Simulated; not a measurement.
Gas-phase enthalpy of formation at 298 K, by the atomisation route, of C1CCCCCC1 (SMILES; C7H14, cycloheptane). Geometries: B3LYP-D3(BJ)/def2-TZVP minima from the program, one conformer each, not searched for the lowest. Valence correlation only, unless marked. UHF or UKS for open shells. Spin-orbit coupling is left out. No relativistic terms. CBS(X,Y): correlation extrapolated as X^-3; Hartree-Fock from the larger set. The bracket is a focal-point correction in the basis named. Thermal terms are rigid-rotor harmonic-oscillator values from B3LYP-D3(BJ) frequencies at 298.15 K and 1 atm. 1 Eh = 627.5095 kcal/mol.

| species | count | E, RI-MP2/CBS(aug-cc-pVTZ,aug-cc-pVQZ)+[CCSD(T)-MP2]/aug-cc-pVTZ (Eh) | E, PBE/def2-TZVPD (Eh) | measured ΔHf at 0 K (kcal/mol) | H(298) - H(0) of the element (kcal/mol) |
|---|---|---|---|---|---|
| C1CCCCCC1 | 1 | -274.80965 | -274.87813 | - | - |
| C atom | 7 | -37.79159 | -37.79605 | 169.98 | 0.25 |
| H atom | 14 | -0.49995 | -0.49962 | 51.63 | 1.01 |

Molecule: zero-point energy 124.75, H(298) - H(0) 4.99 kcal/mol. The route leaves out scalar relativity and anharmonic zero-point terms, the atoms' spin-orbit terms, and in the frozen-core level the core correlation. Atomic data: G2/97 table in ASE.

Measured: -28.2 kcal/mol (CRC Handbook, as tabulated in the package chemicals). This is an older compilation, not checked against later work.

Work out De, D0 and ΔHf at 0 and 298 K at both levels, and their errors against the measured value.


The atoms' values sum to 1912.68 (0 K) and 15.89 (thermal), in kcal/mol.
- RI-MP2/CBS(aug-cc-pVTZ,aug-cc-pVQZ)+[CCSD(T)-MP2]/aug-cc-pVTZ: De = 2051.47; D0 = 2051.47 - 124.75 = 1926.72; ΔHf(0 K) = 1912.68 - 1926.72 = -14.04; ΔHf(298 K) = -14.04 + 4.99 - 15.89 = -24.94; error +3.3.
- PBE/def2-TZVPD: De = 2077.75; D0 = 2077.75 - 124.75 = 1953.00; ΔHf(0 K) = 1912.68 - 1953.00 = -40.32; ΔHf(298 K) = -40.32 + 4.99 - 15.89 = -51.22; error -23.0.
